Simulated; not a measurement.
# Ga3Re: from a trial structure to a relaxed crystal

These are results of DFT PBE, scalar-relativistic, plane waves, PAW, not measurements. Cutoff 420 eV, Γ-centred k mesh, Gaussian smearing, no spin polarisation in the final step.

Ga3Re was placed on the BiF3 (D0_3) structure type (Fm-3m, No. 225), with Re in place of Bi, Ga in place of F, at a guessed volume.

```xyz
4
Lattice="0.0000 3.4032 3.4032 3.4032 0.0000 3.4032 3.4032 3.4032 0.0000" Properties=species:S:1:pos:R:3 pbc="T T T"
Ga    3.4032    3.4032    3.4032
Ga    1.7016    1.7016    1.7016
Ga    5.1047    5.1047    5.1047
Re    0.0000    0.0000    0.0000
```

Steps on the 4×4×4 mesh (4 atoms). 5 of 5 steps are shown, and the free energy counts from the last. Trial steps that were taken back and renewals of the plane-wave basis can be among the rows.

| step | ΔF (meV/atom) | V (Å³/atom) | P (GPa) |
| --- | --- | --- | --- |
| 1 | 233.7 | 19.71 | -14.65 |
| 2 | 30.4 | 16.96 | -7.40 |
| 3 | 16.2 | 14.86 | 7.43 |
| 4 | -1.6 | 15.73 | -0.27 |
| 5 | 0.0 | 15.73 | -0.29 |

A final relaxation ran on a 12×12×12 mesh. The relaxed crystal, Fm-3m (No. 225):

```
Ga Re
1.0
     0.00000    3.16244    3.16244
     3.16244    0.00000    3.16244
     3.16244    3.16244    0.00000
Ga Re
3 1
Direct
  0.50000 0.50000 0.50000
  0.25000 0.25000 0.25000
  0.75000 0.75000 0.75000
  0.00000 0.00000 0.00000
```

```
Volume per atom          : 15.81 Å³
Density                  : 10.38 g/cm³
Energy over the elements : 0.49 eV/atom
Gap on the 12×12×12 mesh : 0 eV (a metal)
```

Formation energies are uncorrected and refer to the elements' standard structures at the same level.

The final run used a 12×12×12 mesh on its 4-atom cell and 0.10 eV smearing. For metals, differences of a few meV/atom aren't resolved. Spin–orbit coupling is left out.

Symmetry constrained the relaxation, so the result can be a saddle point.

Cost: 4 runs of about 0.55 core-minutes in all, on Intel Xeon 6975P-C (Granite Rapids) (shared hosts).